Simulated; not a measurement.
Isolated molecules relaxed with PBE0-D4/def2-TZVP; ΔE leaves out vibrations. CCSD(T)/CBS is the MP2 limit (def2-TZVPP, def2-QZVPP) plus CCSD(T) − MP2 in def2-TZVPP, frozen cores. This one scheme is used for every species. DFT in def2-TZVPP. B3LYP here is the variant with VWN-RPA as its local correlation; programs differ in this. Open shells (•) are unrestricted, without spin–orbit coupling. One conformer a species, not always the lowest.

`OCF` + `F[C](F)F`• → `[O]CF`• + trifluoromethane  (hydrogen abstraction from the O–H bond)

Problem. Is it downhill or uphill in electronic energy at CCSD(T)/CBS, and by how much? (Estimate.)

Solution. Computed: Nearly level: ΔE = -0.5 kcal/mol.

Problem. What do these levels give: r2SCAN-D4, r2SCAN0-D4, CAM-B3LYP-D4, ωB97X-V, B2PLYP, revPBE, BLYP, B3LYP, HF/def2-TZVPP, SCS-MP2/def2-TZVPP, MP2/def2-QZVPP, CCSD/CBS(def2)? (Estimate.)

Solution. The calculation gave: r2SCAN-D4 -2.9, r2SCAN0-D4 -2.7, CAM-B3LYP-D4 -2.8, ωB97X-V -3.3, B2PLYP -1.5, revPBE -3.6, BLYP -4.3, B3LYP -3.6, HF/def2-TZVPP -9.0, SCS-MP2/def2-TZVPP 1.8, MP2/def2-QZVPP 5.4, CCSD/CBS(def2) -1.2 kcal/mol.

Largest T1 diagnostic among the species: 0.021.

At CCSD(T), def2-SVP lies −2.6 kcal/mol from the extrapolated value and def2-TZVPP −1.2 kcal/mol. Leaving LDA and LC-ωPBE aside and taking each functional with its dispersion term where it has one, the values, not all of them listed here, spread over 5.5 kcal/mol, from B97M-V to PBE-QIDH. LDA lies +1.5 kcal/mol from PBE without D4. In def2-TZVPP, CCSD(T) changes the Hartree–Fock value by +7.2 kcal/mol (the triples alone add +0.6 kcal/mol) and MP2 changes it by +13.6 kcal/mol.

Wall times of runs on species here (4 to 6 atoms): CCSD(T)/def2-SVP single point (4 runs), 0.5 to 2.3 s each on 2 to 4 threads; LC-wPBE/def2-TZVPP single point (2 runs), 0.7 to 3.1 s each on 2 to 4 threads; CCSD(T)/def2-TZVPP single point (4 runs), 2.5 to 20 s each on 2 to 4 threads, plus one NVIDIA H100 GPU for one of the runs; CCSD(T)/def2-QZVPP single point, 44 s on 4 threads. They ran on AMD EPYC 7R13 or Arm Neoverse V2 (where recorded). Some hosts and some GPUs were shared, and the program was a development build.
